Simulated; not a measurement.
Task: a comparison of dispersion corrections of C₃H₄FNO (charge +1), SMILES NC(=O)[CH+][CH]F, with the program's Python interface. Give the script and its output. Settings (for the species named): PBE, def2-SVP basis, multiplicity 2, D3BJ dispersion.

```
atom    x (Å)    y (Å)    z (Å)
   N  -1.8762   0.0365  -0.1186
   C  -0.4839   0.2487  -0.3480
   O  -0.1153   1.0204  -1.2735
   C   0.5139  -0.4308   0.4910
   C   1.9797  -0.2407   0.2827
   F   2.3242   1.0777   0.5161
   H  -2.5872   0.5175  -0.7132
   H  -2.2014  -0.5992   0.6433
   H   0.1860  -1.1031   1.2728
   H   2.2601  -0.5269  -0.7526
```

`disp.py`:
```python
import logging
import sys

import dft as az
from ase import Atoms

logging.basicConfig(stream=sys.stdout, format="%(name)s: %(message)s")
logger = logging.getLogger("calc")
logger.setLevel(logging.INFO)

BASIS = "def2-SVP"
NET_CHARGE = 1


def main() -> None:
    atoms = Atoms(["N", "C", "O", "C", "C", "F", "H", "H", "H", "H"], positions=[
        [-1.8762, 0.0365, -0.1186],
        [-0.4839, 0.2487, -0.348],
        [-0.1153, 1.0204, -1.2735],
        [0.5139, -0.4308, 0.491],
        [1.9797, -0.2407, 0.2827],
        [2.3242, 1.0777, 0.5161],
        [-2.5872, 0.5175, -0.7132],
        [-2.2014, -0.5992, 0.6433],
        [0.186, -1.1031, 1.2728],
        [2.2601, -0.5269, -0.7526],
    ])
    c3h4fno = az.Crystal.molecule_from_ase(atoms)

    setup = (
        c3h4fno.calculation()
        .basis(gaussian=BASIS)
        .charge(NET_CHARGE)
        .spin("collinear", total=1)
    )
    for name in ["pbe", "r2scan"]:
        for correction in ("d3bj", "d4"):
            summary = setup.functional(name, dispersion=correction).run().report
            logger.info(f"{name:8s} {correction:5s} total {summary['free_energy_ev']:.5f} eV, of which dispersion {1000 * summary['dispersion']['energy']['ev']:.2f} meV")


if __name__ == "__main__":
    main()
```

```console
$ python disp.py
calc: pbe      d3bj  total -9400.73318 eV, of which dispersion -188.09 meV
calc: pbe      d4    total -9400.70475 eV, of which dispersion -159.66 meV
DeckWarning: the engine holds no damping parameters fitted to this dispersion correction and functional, so the run takes those fitted to r2scan beside the three-body term, which d3bj leaves out (hamiltonian.dispersion, under Limitations)
calc: r2scan   d3bj  total -9405.79676 eV, of which dispersion -51.74 meV
calc: r2scan   d4    total -9405.78541 eV, of which dispersion -40.39 meV
```
(Warnings from the package without file and line.)

What to keep in mind:
- Total energies depend on the basis set; only differences at equal settings carry meaning.
- The geometry is a force-field or estimated start, not a minimum of this method, and the basis set is short of its limit. D4 holds the three-body term, and d3bj doesn't.
- The run takes the species as open-shell (spin multiplicity 2), which needn't be its ground state.
- The expectation value of S² is noticeably off S(S+1) in at least one run, so that state is spin-contaminated.
- A dispersion term here runs with damping parameters fitted for another variant or functional.
- Wall time of the script: 3.4 min on 1 thread of Arm Neoverse V1, with other jobs on the host, peak memory 0.36 GiB.
